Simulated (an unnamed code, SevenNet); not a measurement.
Lattice parameter a (Å) of 26 elemental solids other than molecular ones, computed with the machine-learned potential SevenNet-0 (trained on PBE and PBE+U data) and with r²SCAN (unnamed code, plane waves, PAW). The set holds measured phases with no doubt noted on the run or the magnetic state but for the caveats below. 19 more of the class have both values but aren't in it, for one of these reasons: built or high-temperature cells, doubts on the run or the magnetic state, unlike cells, values of zero, layered or molecular crystals, cells that aren't cubic. Solids without a value at one level (not run, failed, or a magnetic order lost), or held back for tests, aren't counted.

All rows, in order of the shift (worked out from unrounded values):

| solid | SevenNet-0 | r²SCAN | shift (%) |
|---|---|---|---|
| fcc Ag | 4.167 | 4.104 | -1.52 |
| diamond-structure Ge | 5.750 | 5.675 | -1.31 |
| fcc Rh | 3.849 | 3.800 | -1.28 |
| fcc Pd | 3.955 | 3.908 | -1.18 |
| grey tin (α-Sn) | 6.643 | 6.566 | -1.16 |
| fcc Al | 4.038 | 3.992 | -1.14 |
| fcc Au | 4.171 | 4.125 | -1.11 |
| fcc Cu | 3.613 | 3.577 | -0.99 |
| fcc Pt | 3.979 | 3.940 | -0.97 |
| fcc Pb | 5.038 | 4.994 | -0.89 |
| fcc Ir | 3.878 | 3.844 | -0.87 |
| fcc Ni | 3.505 | 3.478 | -0.76 |
| bcc W | 3.190 | 3.169 | -0.67 |
| bcc V | 2.999 | 2.982 | -0.55 |
| bcc Mo | 3.167 | 3.151 | -0.52 |
| bcc Nb | 3.320 | 3.303 | -0.49 |
| bcc Ta | 3.320 | 3.305 | -0.47 |
| diamond-structure Si | 5.463 | 5.444 | -0.35 |
| diamond | 3.571 | 3.560 | -0.31 |
| bcc K | 5.330 | 5.348 | +0.34 |
| bcc Na | 4.205 | 4.223 | +0.43 |
| bcc Ba | 5.036 | 5.070 | +0.69 |
| bcc Fe | 2.846 | 2.866 | +0.71 |
| fcc Ca | 5.524 | 5.568 | +0.79 |
| fcc Sr | 6.033 | 6.101 | +1.13 |
| bcc Li | 3.428 | 3.477 | +1.42 |

The shift from SevenNet-0 to r²SCAN has a median of -0.61 %, and eight in ten lie between -1.23 % and +0.75 %; r²SCAN is the larger in 7 of 26.

The unnamed code's runs of these crystals have no spin polarisation, but for bcc Fe, fcc Ni. A magnetic state wasn't tried for fcc Pd, bcc V, fcc Pt, fcc Rh with meta-GGA or hybrid levels, which favour moments.

Density-functional runs with spin start from parallel moments for bcc Fe, parallel moments for fcc Ni.

Spin–orbit coupling is left out, also for the solids with elements from indium on (bcc Ta, fcc Pt, bcc Ba, grey tin (α-Sn), bcc W, fcc Ir, fcc Pb, fcc Au); its size isn't shown.

The unnamed code's density-functional and Hartree–Fock values are scalar-relativistic unless marked +SOC, with PAW data made under PBE.
